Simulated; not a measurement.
We consider rock-salt HfN, described by PBEsol (plane waves, PAW).

Run with plane-wave cutoff 560 eV, 16×16×16 k mesh, Fermi–Dirac smearing 0.1 eV, perturbation theory, scalar-relativistic PAW data made under PBE.

Computed at the level's own relaxed cell.

```
CELL_PARAMETERS angstrom
      0.00000     2.25063     2.25063
      2.25063     0.00000     2.25063
      2.25063     2.25063     0.00000
ATOMIC_POSITIONS crystal
  Hf 0.00000 0.00000 0.00000
  N  0.50000 0.50000 0.50000
```

Harmonic phonon frequencies (cm⁻¹; i marks an imaginary mode):

| q point | frequencies |
|---|---|
| Γ | 0 0 0 502 502 502 |
| X | 147 147 168 486 511 511 |
| U | 137 153 163 479 515 534 |
| L | 121 121 154 516 533 533 |
| W | 121 159 159 485 485 522 |

No imaginary mode appears at these points.
